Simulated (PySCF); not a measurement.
# H5NSSi: core binding energies at several levels of theory, part 2 of 3

PySCF 2.14.0. Atoms count from 0. The steps go on from the part before.

### 6 Core holes by ΔSCF: PBE, X2C

What the job is given:

```
{"job": {"kind": "xps", "xc": "PBE"}, "charge": 0, "multiplicity": 1}
N     -0.988201    -0.646992     0.320317
Si     0.181129     0.604013     0.168609
S      1.442376     0.259792    -1.534343
H     -1.302691    -0.968983     1.227106
H     -1.640818    -0.870721    -0.421083
H     -0.328976     1.982374    -0.111569
H      0.919273     0.618172     1.466115
H      1.774533    -0.997991    -1.167274
```

Method: delta-SCF UKS PBE, pcX-2 on the ionised atom, pcseg-1 elsewhere, spin-free X2C.

Log:

```text
ground state, core basis on atom 0 (N), 106 functions
  cycle   1  E = -746.58080858  |g| = 5.33e-01
  cycle   2  E = -746.41429922  |g| = 9.99e-01
  cycle   3  E = -746.64299051  |g| = 1.06e-01
  cycle   4  E = -746.64605483  |g| = 4.08e-02
  cycle   5  E = -746.64660665  |g| = 8.45e-03
  cycle   6  E = -746.64663354  |g| = 2.14e-03
  cycle   7  E = -746.64663601  |g| = 4.47e-04
  E(ground) = -746.64644448 Eh
hole in N 1s of atom 0
  cycle   1  E = -731.10376968  |g| = 1.88e+00
  cycle   2  E = -729.01138832  |g| = 2.58e+00
  cycle   3  E = -731.55205983  |g| = 6.01e-01
  cycle   4  E = -731.65873488  |g| = 4.34e-01
  cycle   5  E = -731.79047588  |g| = 1.16e-01
  cycle   6  E = -731.79797099  |g| = 3.02e-02
  cycle   7  E = -731.79859847  |g| = 1.04e-02
  cycle   8  E = -731.79867087  |g| = 1.28e-03
  cycle   9  E = -731.79867204  |g| = 4.07e-04
  E(ion) = -731.79852055 Eh   <S^2> = 0.7583   hole on atom = 1.000   binding energy = 404.033 eV
ground state, core basis on atom 1 (Si), 117 functions
  cycle   1  E = -746.70474527  |g| = 2.69e-01
  cycle   2  E = -746.70463332  |g| = 5.45e-02
  cycle   3  E = -746.70439563  |g| = 5.33e-02
  cycle   4  E = -746.70506847  |g| = 9.53e-03
  cycle   5  E = -746.70509680  |g| = 1.37e-03
  cycle   6  E = -746.70509770  |g| = 2.99e-04
  E(ground) = -746.70495528 Eh
hole in Si 1s of atom 1
  cycle   1  E = -677.85854417  |g| = 4.42e+00
  cycle   2  E = -677.24648238  |g| = 2.55e+00
  cycle   3  E = -678.02111494  |g| = 1.13e+00
  cycle   4  E = -678.80203132  |g| = 4.56e-01
  cycle   5  E = -678.93459406  |g| = 1.06e-01
  cycle   6  E = -678.94045385  |g| = 4.98e-02
  cycle   7  E = -678.94210179  |g| = 2.27e-02
  cycle   8  E = -678.94233411  |g| = 6.11e-03
  cycle   9  E = -678.94235282  |g| = 1.02e-03
  cycle  10  E = -678.94235400  |g| = 2.43e-04
  E(ion) = -678.94222701 Eh   <S^2> = 0.7514   hole on atom = 1.000   binding energy = 1843.918 eV
hole in Si 2p of atom 1
  cycle   1  E = -742.44743019  |g| = 1.23e+00
  cycle   2  E = -741.86744623  |g| = 1.47e+00
  cycle   3  E = -742.63393341  |g| = 4.42e-01
  cycle   4  E = -742.76602383  |g| = 1.29e-01
  cycle   5  E = -742.77644258  |g| = 4.23e-02
  cycle   6  E = -742.77754558  |g| = 1.42e-02
  cycle   7  E = -742.77765108  |g| = 4.76e-03
  cycle   8  E = -742.77765945  |g| = 1.39e-03
  cycle   9  E = -742.77766206  |g| = 2.26e-04
  E(ion) = -742.77748951 Eh   <S^2> = 0.7520   hole on atom = 1.002   binding energy = 106.872 eV
  2p3/2 = 106.628 eV   2p1/2 = 107.253 eV
ground state, core basis on atom 2 (S), 117 functions
  cycle   1  E = -746.76823923  |g| = 3.54e-01
  cycle   2  E = -746.76826921  |g| = 4.80e-02
  cycle   3  E = -746.76809757  |g| = 4.69e-02
  cycle   4  E = -746.76859316  |g| = 1.45e-02
  cycle   5  E = -746.76863563  |g| = 3.96e-03
  cycle   6  E = -746.76863995  |g| = 5.54e-04
  cycle   7  E = -746.76864184  |g| = 1.32e-04
  E(ground) = -746.76863240 Eh
hole in S 1s of atom 2
  cycle   1  E = -654.68459546  |g| = 5.17e+00
  cycle   2  E = -652.96715216  |g| = 2.76e+00
  cycle   3  E = -645.07120774  |g| = 3.08e+00
  cycle   4  E = -655.85362214  |g| = 2.72e-01
  cycle   5  E = -655.87254633  |g| = 1.86e-01
  cycle   6  E = -655.89071440  |g| = 5.56e-02
  cycle   7  E = -655.89212562  |g| = 2.34e-02
  cycle   8  E = -655.89239177  |g| = 8.64e-03
  cycle   9  E = -655.89243526  |g| = 1.51e-03
  cycle  10  E = -655.89243716  |g| = 2.07e-04
  E(ion) = -655.89241714 Eh   <S^2> = 0.7512   hole on atom = 1.000   binding energy = 2472.868 eV
hole in S 2p of atom 2
  cycle   1  E = -740.14495393  |g| = 1.52e+00
  cycle   2  E = -738.18609841  |g| = 1.87e+00
  cycle   3  E = -739.88464334  |g| = 1.13e+00
  cycle   4  E = -740.52441416  |g| = 2.45e-01
  cycle   5  E = -740.56809978  |g| = 9.43e-02
  cycle   6  E = -740.57255829  |g| = 2.67e-02
  cycle   7  E = -740.57295556  |g| = 6.97e-03
  cycle   8  E = -740.57297858  |g| = 2.16e-03
  cycle   9  E = -740.57297952  |g| = 4.03e-04
  E(ion) = -740.57299152 Eh   <S^2> = 0.7513   hole on atom = 1.001   binding energy = 168.592 eV
  2p3/2 = 168.299 eV   2p1/2 = 169.537 eV
```

Wall time 7.8 s (1 thread of Arm Neoverse V1, shared host); peak memory 0.43 GiB.

The holes in one table. −ε is the ground-state orbital energy:

```tsv
hole	stands for	environment	ΔSCF (eV; 2p as the shell's mean)	−ε (eV)	⟨S²⟩
N1s on N0	N0	nitrogen bonded to Si, 2 H	404.03	380.5	0.758
Si1s on Si1	Si1	silicon bonded to N, S, 2 H	1843.92	1784.1	0.751
Si2p on Si1	Si1	silicon bonded to N, S, 2 H	106.84	94.6	0.752
S1s on S2	S2	sulfur bonded to Si, H	2472.87	2402.7	0.751
S2p on S2	S2	sulfur bonded to Si, H	168.71	154.5	0.751
```

With the spin-orbit splitting: Si1 2p3/2 106.63, 2p1/2 107.25 eV; S2 2p3/2 168.30, 2p1/2 169.54 eV. The table gives each 2p level as the mean over the whole 2p shell (two parts 2p3/2, one part 2p1/2), which differs a little from the single hole in the log.

### 7 Core-electron binding energies: HF, X2C

The job, as its differences from that of step 6:

```diff
@@ -1,2 +1,2 @@
-{"job": {"kind": "xps", "xc": "PBE"}, "charge": 0, "multiplicity": 1}
+{"job": {"kind": "xps", "xc": "HF"}, "charge": 0, "multiplicity": 1}
 N     -0.988201    -0.646992     0.320317
```

With the program's defaults for keys left out, this is: delta-SCF UKS HF, pcX-2 on the ionised atom, pcseg-1 elsewhere, spin-free X2C.

Log:

```text
ground state, core basis on atom 0 (N), 106 functions
  cycle   1  E = -745.35730960  |g| = 3.31e-01
  cycle   2  E = -745.39527569  |g| = 1.06e-01
  cycle   3  E = -745.39891038  |g| = 3.82e-02
  cycle   4  E = -745.39944681  |g| = 9.96e-03
  cycle   5  E = -745.39948573  |g| = 2.58e-03
  cycle   6  E = -745.39948969  |g| = 6.93e-04
  cycle   7  E = -745.39949007  |g| = 1.68e-04
  E(ground) = -745.39949007 Eh
hole in N 1s of atom 0
  cycle   1  E = -729.84149659  |g| = 1.84e+00
  cycle   2  E = -730.27081243  |g| = 9.89e-01
  cycle   3  E = -730.52681844  |g| = 1.02e-01
  cycle   4  E = -730.53045372  |g| = 2.03e-02
  cycle   5  E = -730.53094509  |g| = 1.05e-02
  cycle   6  E = -730.53112168  |g| = 3.59e-03
  cycle   7  E = -730.53114212  |g| = 1.21e-03
  cycle   8  E = -730.53114433  |g| = 3.21e-04
  E(ion) = -730.53114433 Eh   <S^2> = 0.7748   hole on atom = 1.000   binding energy = 404.588 eV
ground state, core basis on atom 1 (Si), 117 functions
  cycle   1  E = -745.45940120  |g| = 7.49e-02
  cycle   2  E = -745.45967122  |g| = 1.04e-02
  cycle   3  E = -745.45968959  |g| = 4.31e-03
  cycle   4  E = -745.45969383  |g| = 9.18e-04
  cycle   5  E = -745.45969421  |g| = 2.83e-04
  E(ground) = -745.45969421 Eh
hole in Si 1s of atom 1
  cycle   1  E = -676.48669537  |g| = 4.32e+00
  cycle   2  E = -677.40254481  |g| = 1.03e+00
  cycle   3  E = -677.52618399  |g| = 1.25e-01
  cycle   4  E = -677.53267589  |g| = 3.36e-02
  cycle   5  E = -677.53334896  |g| = 7.14e-03
  cycle   6  E = -677.53342217  |g| = 3.59e-03
  cycle   7  E = -677.53344325  |g| = 1.77e-03
  cycle   8  E = -677.53345184  |g| = 7.47e-04
  cycle   9  E = -677.53345366  |g| = 3.63e-04
  E(ion) = -677.53345366 Eh   <S^2> = 0.7547   hole on atom = 1.000   binding energy = 1848.367 eV
hole in Si 2p of atom 1
  cycle   1  E = -741.20316383  |g| = 1.21e+00
  cycle   2  E = -741.47188033  |g| = 4.35e-01
  cycle   3  E = -741.51941810  |g| = 4.77e-02
  cycle   4  E = -741.52074546  |g| = 1.64e-02
  cycle   5  E = -741.52099445  |g| = 6.27e-03
  cycle   6  E = -741.52106334  |g| = 3.38e-03
  cycle   7  E = -741.52108451  |g| = 1.47e-03
  cycle   8  E = -741.52108966  |g| = 5.47e-04
  cycle   9  E = -741.52109043  |g| = 2.21e-04
  E(ion) = -741.52109043 Eh   <S^2> = 0.7583   hole on atom = 1.002   binding energy = 107.175 eV
  2p3/2 = 106.988 eV   2p1/2 = 107.584 eV
ground state, core basis on atom 2 (S), 117 functions
  cycle   1  E = -745.52018374  |g| = 9.88e-02
  cycle   2  E = -745.52039304  |g| = 8.37e-03
  cycle   3  E = -745.52040422  |g| = 2.21e-03
  cycle   4  E = -745.52040573  |g| = 7.67e-04
  cycle   5  E = -745.52040607  |g| = 2.86e-04
  E(ground) = -745.52040607 Eh
hole in S 1s of atom 2
  cycle   1  E = -653.28720882  |g| = 5.05e+00
  cycle   2  E = -654.33163728  |g| = 1.12e+00
  cycle   3  E = -654.45587430  |g| = 1.11e-01
  cycle   4  E = -654.45865437  |g| = 1.86e-02
  cycle   5  E = -654.45879166  |g| = 5.49e-03
  cycle   6  E = -654.45881392  |g| = 2.44e-03
  cycle   7  E = -654.45882218  |g| = 1.24e-03
  cycle   8  E = -654.45882602  |g| = 5.46e-04
  cycle   9  E = -654.45882684  |g| = 2.19e-04
  E(ion) = -654.45882684 Eh   <S^2> = 0.7538   hole on atom = 1.000   binding energy = 2477.912 eV
hole in S 2p of atom 2
  cycle   1  E = -738.89216105  |g| = 1.48e+00
  cycle   2  E = -739.25881850  |g| = 5.20e-01
  cycle   3  E = -739.30676557  |g| = 2.85e-02
  cycle   4  E = -739.30735308  |g| = 1.36e-02
  cycle   5  E = -739.30753020  |g| = 7.92e-03
  cycle   6  E = -739.30764884  |g| = 4.39e-03
  cycle   7  E = -739.30770125  |g| = 1.73e-03
  cycle   8  E = -739.30770986  |g| = 5.36e-04
  cycle   9  E = -739.30771048  |g| = 1.78e-04
  E(ion) = -739.30771048 Eh   <S^2> = 0.7660   hole on atom = 1.001   binding energy = 169.056 eV
  2p3/2 = 168.641 eV   2p1/2 = 169.825 eV
```

It took 7.1 s on 1 thread of Arm Neoverse V1, shared host; peak memory 0.43 GiB.

The holes in one table. −ε is the ground-state orbital energy:

```tsv
hole	stands for	environment	ΔSCF (eV; 2p as the shell's mean)	−ε (eV)	⟨S²⟩
N1s on N0	N0	nitrogen bonded to Si, 2 H	404.59	423.4	0.775
Si1s on Si1	Si1	silicon bonded to N, S, 2 H	1848.37	1876.8	0.755
Si2p on Si1	Si1	silicon bonded to N, S, 2 H	107.19	115.8	0.758
S1s on S2	S2	sulfur bonded to Si, H	2477.91	2509.8	0.754
S2p on S2	S2	sulfur bonded to Si, H	169.04	180.3	0.766
```

With the spin-orbit splitting: Si1 2p3/2 106.99, 2p1/2 107.58 eV; S2 2p3/2 168.64, 2p1/2 169.83 eV. The table gives each 2p level as the mean over the whole 2p shell (two parts 2p3/2, one part 2p1/2), which differs a little from the single hole in the log.

### 8 X-ray photoelectron lines: SCAN, X2C

The job, as its differences from that of step 7:

```diff
@@ -1,2 +1,2 @@
-{"job": {"kind": "xps", "xc": "HF"}, "charge": 0, "multiplicity": 1}
+{"job": {"kind": "xps", "basis": "pcX-1"}, "charge": 0, "multiplicity": 1}
 N     -0.988201    -0.646992     0.320317
```

Level: delta-SCF UKS SCAN, pcX-1 on the ionised atom, pcseg-1 elsewhere, spin-free X2C.

Log:

```text
ground state, core basis on atom 0 (N), 85 functions
  cycle   1  E = -746.94081817  |g| = 4.81e-01
  cycle   2  E = -746.86653843  |g| = 7.50e-01
  cycle   3  E = -746.99271752  |g| = 7.58e-02
  cycle   4  E = -746.99407099  |g| = 3.08e-02
  cycle   5  E = -746.99436158  |g| = 6.33e-03
  cycle   6  E = -746.99437320  |g| = 2.24e-03
  cycle   7  E = -746.99437473  |g| = 8.38e-04
  cycle   8  E = -746.99437625  |g| = 9.84e-05
  E(ground) = -747.04070526 Eh
hole in N 1s of atom 0
  cycle   1  E = -731.42244065  |g| = 1.85e+00
  cycle   2  E = -730.42538005  |g| = 2.15e+00
  cycle   3  E = -731.97305619  |g| = 5.00e-01
  cycle   4  E = -732.04324589  |g| = 3.11e-01
  cycle   5  E = -732.11024035  |g| = 6.87e-02
  cycle   6  E = -732.11288940  |g| = 1.47e-02
  cycle   7  E = -732.11304168  |g| = 5.49e-03
  cycle   8  E = -732.11306335  |g| = 1.20e-03
  cycle   9  E = -732.11306328  |g| = 5.69e-04
  cycle  10  E = -732.11306340  |g| = 1.53e-04
  E(ion) = -732.15908360 Eh   <S^2> = 0.7639   hole on atom = 1.000   binding energy = 404.950 eV
ground state, core basis on atom 1 (Si), 97 functions
  cycle   1  E = -747.09167848  |g| = 1.86e-01
  cycle   2  E = -747.09120511  |g| = 6.78e-02
  cycle   3  E = -747.09082805  |g| = 7.43e-02
  cycle   4  E = -747.09211018  |g| = 7.43e-03
  cycle   5  E = -747.09211926  |g| = 9.43e-04
  cycle   6  E = -747.09211889  |g| = 1.88e-04
  E(ground) = -747.09872091 Eh
hole in Si 1s of atom 1
  cycle   1  E = -678.13867246  |g| = 4.35e+00
  cycle   2  E = -678.05060476  |g| = 2.19e+00
  cycle   3  E = -678.61324251  |g| = 9.08e-01
  cycle   4  E = -679.12116696  |g| = 3.14e-01
  cycle   5  E = -679.18620025  |g| = 7.64e-02
  cycle   6  E = -679.18940006  |g| = 4.18e-02
  cycle   7  E = -679.19038574  |g| = 1.67e-02
  cycle   8  E = -679.19051594  |g| = 3.74e-03
  cycle   9  E = -679.19052207  |g| = 1.07e-03
  cycle  10  E = -679.19052518  |g| = 3.01e-04
  E(ion) = -679.20661051 Eh   <S^2> = 0.7523   hole on atom = 1.000   binding energy = 1847.438 eV
hole in Si 2p of atom 1
  cycle   1  E = -742.79911846  |g| = 1.23e+00
  cycle   2  E = -742.51884546  |g| = 1.19e+00
  cycle   3  E = -743.01632797  |g| = 3.74e-01
  cycle   4  E = -743.11228171  |g| = 9.44e-02
  cycle   5  E = -743.11767766  |g| = 3.54e-02
  cycle   6  E = -743.11838708  |g| = 1.48e-02
  cycle   7  E = -743.11849454  |g| = 4.48e-03
  cycle   8  E = -743.11850363  |g| = 1.20e-03
  cycle   9  E = -743.11850450  |g| = 2.53e-04
  E(ion) = -743.13717701 Eh   <S^2> = 0.7517   hole on atom = 1.003   binding energy = 107.799 eV
  2p3/2 = 107.620 eV   2p1/2 = 108.243 eV
ground state, core basis on atom 2 (S), 97 functions
  cycle   1  E = -747.13885677  |g| = 2.63e-01
  cycle   2  E = -747.13863443  |g| = 5.39e-02
  cycle   3  E = -747.13827693  |g| = 6.48e-02
  cycle   4  E = -747.13963188  |g| = 4.99e-03
  cycle   5  E = -747.13963074  |g| = 2.69e-03
  cycle   6  E = -747.13963342  |g| = 2.88e-04
  E(ground) = -747.17283577 Eh
hole in S 1s of atom 2
  cycle   1  E = -654.91183233  |g| = 5.07e+00
  cycle   2  E = -653.63995845  |g| = 2.40e+00
  cycle   3  E = -646.19628108  |g| = 3.01e+00
  cycle   4  E = -656.02820720  |g| = 4.22e-01
  cycle   5  E = -656.08137526  |g| = 2.55e-01
  cycle   6  E = -656.11444136  |g| = 8.85e-02
  cycle   7  E = -656.11831514  |g| = 2.77e-02
  cycle   8  E = -656.11866903  |g| = 1.18e-02
  cycle   9  E = -656.11875476  |g| = 1.65e-03
  cycle  10  E = -656.11875682  |g| = 3.18e-04
  E(ion) = -656.14471099 Eh   <S^2> = 0.7514   hole on atom = 1.000   binding energy = 2477.001 eV
hole in S 2p of atom 2
  cycle   1  E = -740.46816895  |g| = 1.51e+00
  cycle   2  E = -739.13963003  |g| = 1.67e+00
  cycle   3  E = -740.45658843  |g| = 9.09e-01
  cycle   4  E = -740.88091385  |g| = 1.52e-01
  cycle   5  E = -740.89848175  |g| = 7.03e-02
  cycle   6  E = -740.90094655  |g| = 1.87e-02
  cycle   7  E = -740.90113177  |g| = 4.85e-03
  cycle   8  E = -740.90114824  |g| = 1.83e-03
  cycle   9  E = -740.90115062  |g| = 4.03e-04
  E(ion) = -740.94179986 Eh   <S^2> = 0.7528   hole on atom = 1.001   binding energy = 169.555 eV
  2p3/2 = 169.313 eV   2p1/2 = 170.554 eV
```

It took 9.9 s on 1 thread of Arm Neoverse V1, shared host; peak memory 0.43 GiB.

The holes in one table. −ε is the ground-state orbital energy:

```tsv
hole	stands for	environment	ΔSCF (eV; 2p as the shell's mean)	−ε (eV)	⟨S²⟩
N1s on N0	N0	nitrogen bonded to Si, 2 H	404.95	385.6	0.764
Si1s on Si1	Si1	silicon bonded to N, S, 2 H	1847.44	1794.1	0.752
Si2p on Si1	Si1	silicon bonded to N, S, 2 H	107.83	96.9	0.752
S1s on S2	S2	sulfur bonded to Si, H	2477.00	2414.7	0.751
S2p on S2	S2	sulfur bonded to Si, H	169.73	157.9	0.753
```

With the spin-orbit splitting: Si1 2p3/2 107.62, 2p1/2 108.24 eV; S2 2p3/2 169.31, 2p1/2 170.55 eV. The table gives each 2p level as the mean over the whole 2p shell (two parts 2p3/2, one part 2p1/2), which differs a little from the single hole in the log.

### 9 X-ray photoelectron lines: SCAN, X2C

The job, as its differences from that of step 8:

```diff
@@ -1,2 +1,2 @@
-{"job": {"kind": "xps", "basis": "pcX-1"}, "charge": 0, "multiplicity": 1}
+{"job": {"kind": "xps", "basis": "def2-TZVP"}, "charge": 0, "multiplicity": 1}
 N     -0.988201    -0.646992     0.320317
```

Level: delta-SCF UKS SCAN, def2-TZVP on the ionised atom, pcseg-1 elsewhere, spin-free X2C.

Log:

```text
ground state, core basis on atom 0 (N), 92 functions
  cycle   1  E = -746.96684077  |g| = 5.06e-01
  cycle   2  E = -746.87597325  |g| = 8.06e-01
  cycle   3  E = -747.02413466  |g| = 8.07e-02
  cycle   4  E = -747.02575764  |g| = 3.12e-02
  cycle   5  E = -747.02606626  |g| = 5.92e-03
  cycle   6  E = -747.02607816  |g| = 1.79e-03
  cycle   7  E = -747.02607997  |g| = 7.11e-04
  cycle   8  E = -747.02608106  |g| = 1.18e-04
  E(ground) = -747.07303810 Eh
hole in N 1s of atom 0
  cycle   1  E = -731.44935621  |g| = 1.80e+00
  cycle   2  E = -730.44753362  |g| = 1.99e+00
  cycle   3  E = -731.95159493  |g| = 5.50e-01
  cycle   4  E = -732.06347614  |g| = 2.95e-01
  cycle   5  E = -732.12216018  |g| = 7.78e-02
  cycle   6  E = -732.12548853  |g| = 1.54e-02
  cycle   7  E = -732.12564724  |g| = 5.99e-03
  cycle   8  E = -732.12567235  |g| = 1.30e-03
  cycle   9  E = -732.12567303  |g| = 6.05e-04
  cycle  10  E = -732.12567229  |g| = 1.81e-04
  E(ion) = -732.17188894 Eh   <S^2> = 0.7633   hole on atom = 1.000   binding energy = 405.481 eV
ground state, core basis on atom 1 (Si), 94 functions
  cycle   1  E = -747.04513962  |g| = 5.61e-02
  cycle   2  E = -747.04477337  |g| = 5.91e-02
  cycle   3  E = -747.04563710  |g| = 1.14e-02
  cycle   4  E = -747.04567693  |g| = 2.53e-03
  cycle   5  E = -747.04568038  |g| = 9.84e-04
  cycle   6  E = -747.04567993  |g| = 3.07e-04
  E(ground) = -747.05346930 Eh
hole in Si 1s of atom 1
  cycle   1  E = -678.07580407  |g| = 2.95e+00
  cycle   2  E = -677.84396502  |g| = 1.86e+00
  cycle   3  E = -678.48528122  |g| = 8.39e-01
  cycle   4  E = -678.98314229  |g| = 1.93e-01
  cycle   5  E = -679.00644534  |g| = 5.25e-02
  cycle   6  E = -679.00822148  |g| = 1.67e-02
  cycle   7  E = -679.00836940  |g| = 9.82e-03
  cycle   8  E = -679.00841590  |g| = 2.70e-03
  cycle   9  E = -679.00842050  |g| = 8.75e-04
  cycle  10  E = -679.00842012  |g| = 3.43e-04
  E(ion) = -679.02544391 Eh   <S^2> = 0.7522   hole on atom = 1.000   binding energy = 1851.137 eV
hole in Si 2p of atom 1
  cycle   1  E = -742.75542550  |g| = 1.18e+00
  cycle   2  E = -742.40287552  |g| = 1.19e+00
  cycle   3  E = -742.94372766  |g| = 4.23e-01
  cycle   4  E = -743.06660130  |g| = 8.77e-02
  cycle   5  E = -743.07115413  |g| = 3.13e-02
  cycle   6  E = -743.07173588  |g| = 1.11e-02
  cycle   7  E = -743.07179916  |g| = 4.03e-03
  cycle   8  E = -743.07180758  |g| = 1.30e-03
  cycle   9  E = -743.07180860  |g| = 2.89e-04
  E(ion) = -743.09285225 Eh   <S^2> = 0.7516   hole on atom = 1.003   binding energy = 107.774 eV
  2p3/2 = 107.596 eV   2p1/2 = 108.208 eV
ground state, core basis on atom 2 (S), 94 functions
  cycle   1  E = -747.02835023  |g| = 4.74e-02
  cycle   2  E = -747.02795819  |g| = 5.35e-02
  cycle   3  E = -747.02891405  |g| = 1.03e-02
  cycle   4  E = -747.02893250  |g| = 3.51e-03
  cycle   5  E = -747.02893678  |g| = 4.73e-04
  E(ground) = -747.06458236 Eh
hole in S 1s of atom 2
  cycle   1  E = -654.78102521  |g| = 3.44e+00
  cycle   2  E = -653.31176505  |g| = 2.13e+00
  cycle   3  E = -650.87030460  |g| = 2.46e+00
  cycle   4  E = -655.71650098  |g| = 4.97e-01
  cycle   5  E = -655.81621449  |g| = 2.45e-01
  cycle   6  E = -655.84777749  |g| = 1.11e-01
  cycle   7  E = -655.85400571  |g| = 3.06e-02
  cycle   8  E = -655.85450915  |g| = 9.55e-03
  cycle   9  E = -655.85456703  |g| = 2.20e-03
  cycle  10  E = -655.85456869  |g| = 4.73e-04
  E(ion) = -655.88448115 Eh   <S^2> = 0.7513   hole on atom = 1.000   binding energy = 2481.137 eV
hole in S 2p of atom 2
  cycle   1  E = -740.35061253  |g| = 1.46e+00
  cycle   2  E = -738.59016552  |g| = 1.64e+00
  cycle   3  E = -740.13737755  |g| = 1.08e+00
  cycle   4  E = -740.71902687  |g| = 2.76e-01
  cycle   5  E = -740.77209756  |g| = 9.56e-02
  cycle   6  E = -740.77662142  |g| = 2.16e-02
  cycle   7  E = -740.77688828  |g| = 7.57e-03
  cycle   8  E = -740.77691893  |g| = 2.41e-03
  cycle   9  E = -740.77692206  |g| = 6.65e-04
  cycle  10  E = -740.77692139  |g| = 2.15e-04
  E(ion) = -740.82030932 Eh   <S^2> = 0.7531   hole on atom = 1.001   binding energy = 169.915 eV
  2p3/2 = 169.659 eV   2p1/2 = 170.877 eV
```

It took 11 s on 1 thread of Arm Neoverse V1, shared host; peak memory 0.43 GiB.

The holes in one table. −ε is the ground-state orbital energy:

```tsv
hole	stands for	environment	ΔSCF (eV; 2p as the shell's mean)	−ε (eV)	⟨S²⟩
N1s on N0	N0	nitrogen bonded to Si, 2 H	405.48	385.7	0.763
Si1s on Si1	Si1	silicon bonded to N, S, 2 H	1851.14	1795.0	0.752
Si2p on Si1	Si1	silicon bonded to N, S, 2 H	107.80	96.8	0.752
S1s on S2	S2	sulfur bonded to Si, H	2481.14	2415.9	0.751
S2p on S2	S2	sulfur bonded to Si, H	170.06	158.1	0.753
```

With the spin-orbit splitting: Si1 2p3/2 107.60, 2p1/2 108.21 eV; S2 2p3/2 169.66, 2p1/2 170.88 eV. The table gives each 2p level as the mean over the whole 2p shell (two parts 2p3/2, one part 2p1/2), which differs a little from the single hole in the log.

(Part 2 of 3 ends here.)
